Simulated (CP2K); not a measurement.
# GFN1-xTB run of AlCl (aluminium monochloride)

Aim: the energy change on altering one bond length of AlCl (aluminium monochloride) at GFN1-xTB, from 2 runs. 

The calculation is run with CP2K 2026.2.

6 further runs of the same task are left out: 3 that didn't finish, 3 set aside as unsound or not needed.

## 1. The molecule

The species is AlCl (2 atoms), meant as a singlet with charge 0. SMILES: `[Al][Cl]`. The bond length is the measured one.

Bond lengths: Al1–Cl2 2.130 Å.

## 2. The energy at GFN1-xTB

Contents of molecule.pdb:

```
HETATM    1 Al   MOL A   1       0.000   0.000   0.000  1.00  0.00          AL
HETATM    2 Cl   MOL A   1       0.000   0.000   2.130  1.00  0.00          CL
END
```

Contents of calc.inp:

```
&GLOBAL
  PROJECT calc
  RUN_TYPE ENERGY
  PRINT_LEVEL MEDIUM
&END GLOBAL
&FORCE_EVAL
  METHOD Quickstep
  &DFT
    CHARGE 0
    MULTIPLICITY 1
    &QS
      METHOD XTB
      EPS_DEFAULT 1.0E-10
      &XTB
        GFN_TYPE 1
        CHECK_ATOMIC_CHARGES F
      &END XTB
    &END QS
    &POISSON
      PERIODIC NONE
      POISSON_SOLVER ANALYTIC
    &END POISSON
    &SCF
      SCF_GUESS ATOMIC
      EPS_SCF 1.0E-07
      MAX_SCF 100
      ADDED_MOS 2
      &DIAGONALIZATION
        ALGORITHM STANDARD
      &END DIAGONALIZATION
      &MIXING
        METHOD DIRECT_P_MIXING
        ALPHA 0.4
      &END MIXING
      &SMEAR ON
        METHOD FERMI_DIRAC
        ELECTRONIC_TEMPERATURE [K] 300
      &END SMEAR
    &END SCF
    &PRINT
      &MOMENTS
        PERIODIC F
        REFERENCE COM
        MAX_MOMENT 1
      &END MOMENTS
      &MO ON
        ENERGIES T
        OCCUPATION_NUMBERS T
        NDIGITS 6
        &EACH
          QS_SCF 0
        &END EACH
        ADD_LAST NUMERIC
      &END MO
      &HIRSHFELD OFF
      &END HIRSHFELD
    &END PRINT
  &END DFT
  ! structure
  &SUBSYS
    ! box in angstrom
    &CELL
      ABC [angstrom] 16 16 18.1
      PERIODIC NONE
    &END CELL
    &TOPOLOGY
      COORD_FILE_NAME molecule.pdb
      COORD_FILE_FORMAT PDB
      CONN_FILE_FORMAT OFF
      &CENTER_COORDINATES
      &END CENTER_COORDINATES
    &END TOPOLOGY
  &END SUBSYS
&END FORCE_EVAL
```

Launch:

```console
OMP_NUM_THREADS=1 cp2k.psmp calc.inp > calc.out
```

The program printed:

```text
CP2K| version string:                                       CP2K version 2026.2
[...]
 GLOBAL| Method name                                                        CP2K
[...]
 GLOBAL| Run type                                                         ENERGY
[...]
                             - Atoms:                                          2
[...]
                             - Spherical basis functions:                     18
[...]
 Number of electrons:                                                         10
[...]
     1 P_Mix/Diag. 0.40E+00    0.0     0.08117870        -5.6200907622 -5.62E+00
[...]
     8 DIIS/Diag.  0.77E-07    0.0     0.00000005        -5.6239339316 -6.72E-09
  *** SCF run converged in     8 steps ***
[...]
  Fermi energy:                                                -0.17873529290496
[...]
 TB_DIPOLE| Moment [Debye]          0.00000000       0.00000000      -2.86605454
 TB_DIPOLE| Derivative [a.u.]       0.00000000       0.00000000       0.00000000
[...]
 ENERGY| Total FORCE_EVAL ( QS ) energy [hartree]             -5.623933931564379
[...]
```

Wall time 0.95 s (1 thread of Intel Xeon Platinum 8375C at 2.90GHz (Ice Lake), shared host); peak memory 0.19 GiB.

## 3. The distorted shape

Contents of molecule.pdb:

```
HETATM    1 Al   MOL A   1       0.000   0.000  -1.065  1.00  0.00          AL
HETATM    2 Cl   MOL A   1       0.000   0.000   2.130  1.00  0.00          CL
END
```

Contents of calc.inp:

```
&GLOBAL
    PROJECT calc
    RUN_TYPE ENERGY
    PRINT_LEVEL MEDIUM
&END GLOBAL
&FORCE_EVAL
    METHOD QUICKSTEP
    &DFT
        &QS
            METHOD XTB
            EPS_DEFAULT 1.0E-10
            &XTB
                GFN_TYPE 1
                CHECK_ATOMIC_CHARGES F
            &END XTB
        &END QS
        &POISSON
            PERIODIC NONE
            POISSON_SOLVER ANALYTIC
        &END POISSON
        &SCF
            SCF_GUESS ATOMIC
            EPS_SCF 1.0E-07
            MAX_SCF 100
            ADDED_MOS 2
            &DIAGONALIZATION
                ALGORITHM STANDARD
            &END DIAGONALIZATION
            &MIXING
                METHOD DIRECT_P_MIXING
                ALPHA 0.4
            &END MIXING
            &SMEAR ON
                METHOD FERMI_DIRAC
                ELECTRONIC_TEMPERATURE [K] 300
            &END SMEAR
        &END SCF
        &PRINT
            &MOMENTS
                PERIODIC F
                REFERENCE COM
                MAX_MOMENT 1
            &END MOMENTS
            &MO ON
                ENERGIES T
                OCCUPATION_NUMBERS T
                NDIGITS 6
                &EACH
                    QS_SCF 0
                &END EACH
                ADD_LAST NUMERIC
            &END MO
            &HIRSHFELD OFF
            &END HIRSHFELD
        &END PRINT
    &END DFT
    &SUBSYS
        &CELL
            ABC 16 16 19.2
            PERIODIC NONE
        &END CELL
        &TOPOLOGY
            COORD_FILE_NAME molecule.pdb
            COORD_FILE_FORMAT PDB
            CONN_FILE_FORMAT OFF
            &CENTER_COORDINATES
            &END CENTER_COORDINATES
        &END TOPOLOGY
    &END SUBSYS
&END FORCE_EVAL
```

Launch:

```console
OMP_NUM_THREADS=1 cp2k.psmp calc.inp > calc.out
```

The program printed:

```text
CP2K| version string:                                       CP2K version 2026.2
[...]
 GLOBAL| Method name                                                        CP2K
[...]
 GLOBAL| Run type                                                         ENERGY
[...]
                             - Atoms:                                          2
[...]
                             - Spherical basis functions:                     18
[...]
 Number of electrons:                                                         10
[...]
     1 P_Mix/Diag. 0.40E+00    0.0     0.30463255        -5.5289386234 -5.53E+00
[...]
     8 DIIS/Diag.  0.17E-07    0.0     0.00000002        -5.5523623480 -1.15E-05
  *** SCF run converged in     8 steps ***
[...]
  Fermi energy:                                                -0.25654882807752
[...]
 TB_DIPOLE| Moment [Debye]          0.00000000       0.00000000      -8.91026317
 TB_DIPOLE| Derivative [a.u.]       0.00000000       0.00000000       0.00000000
[...]
 ENERGY| Total FORCE_EVAL ( QS ) energy [hartree]             -5.552362348042652
[...]
```

Run time: 0.95 s. Hardware: 1 thread of Intel Xeon Platinum 8375C at 2.90GHz (Ice Lake), shared host; peak memory 0.19 GiB.

## 4. What came out

Level: GFN1-xTB.

```
                                                           quantity         value
                                          first shape: total energy   -5.62393 Eh
             first shape: dipole moment (from atomic charges alone)        2.87 D
                                           first shape: HOMO energy     -11.74 eV
                                           first shape: LUMO energy      -3.93 eV
                                         first shape: HOMO–LUMO gap       7.81 eV
                                     first shape: dispersion energy  -1.17 kJ/mol
                                      distorted shape: total energy   -5.55236 Eh
         distorted shape: dipole moment (from atomic charges alone)        8.91 D
                                       distorted shape: HOMO energy     -11.84 eV
                                       distorted shape: LUMO energy      -6.05 eV
                                     distorted shape: HOMO–LUMO gap       5.80 eV
                                 distorted shape: dispersion energy  -1.25 kJ/mol
energy change with the Al1–Cl2 bond stretched from 2.130 to 3.195 Å      1.948 eV
```

What this shows: With the Al1–Cl2 bond stretched from 2.130 to 3.195 Å the energy rises by 1.95 eV (45 kcal/mol). The first shape isn't relaxed at this level, so the change isn't measured from a minimum. The dipole (first shape) comes from point charges on the atoms alone, without atomic dipoles, so it is partial. The dipole (distorted shape) comes from point charges on the atoms alone, without atomic dipoles, so it is partial.
